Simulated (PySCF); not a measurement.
## Field gradients at the hydrogen positions

Compound: C₅H₁₃P.
Z-matrix (Å and degrees, GFN2-xTB geometry), rows numbered from 1:
```
C 
C   1  1.5233
P   2  1.8648  1  110.88
C   3  1.8796  2   99.30  1  -161.59
C   4  1.5257  3  108.94  2   162.49
C   4  1.5252  3  110.08  2   -75.91
H   1  1.0885  2  110.66  3    61.86
H   1  1.0887  2  110.56  3  -177.93
H   1  1.0881  2  110.42  3   -57.78
H   2  1.0940  1  110.63  3  -122.20
H   2  1.0941  1  109.47  3   118.67
H   3  1.4054  2   94.63  1   -66.64
H   4  1.0976  3  108.55  2    43.70
H   5  1.0885  4  110.34  3    60.74
H   5  1.0887  4  110.84  3   -59.13
H   5  1.0890  4  110.48  3  -179.40
H   6  1.0888  4  110.18  3   -57.98
H   6  1.0885  4  111.13  3    62.16
H   6  1.0892  4  110.43  3  -177.70
```

Level: PBE0/pcSseg-1 (PySCF, non-relativistic); Q(2H) = 0.00286 b; rigid geometry, the same for H and D, with no vibrational averaging.

Problem. Rank these positions by the coupling χzz of a deuteron there, largest first.
A. H11 (methylene hydrogen)
B. H13 (methine hydrogen)
C. H8 (methyl hydrogen)
D. H12 (P–H hydrogen)

Solution. C (211 kHz), A (204 kHz), B (198 kHz), D (128 kHz).

Problem. Tabulate Vzz, the asymmetry η and χzz = 234.96 MHz × Q × Vzz for every hydrogen position.

Solution. 
```
atom  bonded to  bond length (Å)  Vzz (au)     η  χzz (kHz)
  H7         C1            1.089    0.3126  0.03        210
  H8         C1            1.089    0.3143  0.02        211
  H9         C1            1.088    0.3123  0.02        210
 H10         C2            1.094    0.3034  0.02        204
 H11         C2            1.094    0.3034  0.02        204
 H12         P3            1.405    0.1906  0.10        128
 H13         C4            1.098    0.2951  0.01        198
 H14         C5            1.088    0.3119  0.02        210
 H15         C5            1.089    0.3131  0.02        210
 H16         C5            1.089    0.3138  0.02        211
 H17         C6            1.089    0.3114  0.02        209
 H18         C6            1.088    0.3142  0.02        211
 H19         C6            1.089    0.3135  0.02        211
```

Problem. Average by the element that carries the hydrogen.

Solution. on C: 208 kHz over 12 positions, mean bond length 1.090 Å; on P: 128 kHz over 1 position, mean bond length 1.405 Å.

One conformer (not necessarily the lowest) at the GFN2-xTB geometry, without solvent, vibrations or thermal averaging. GFN2-xTB bond lengths can be off by several hundredths of an ångström, more for odd bonds, and the gradients follow them. With a basis this small, the couplings can be 20 % off.

These values come from a run that also computed NMR shieldings. The run took 24 s wall on Arm Neoverse V1, one thread (shared host), and the process peaked at 0.79 GiB of memory.
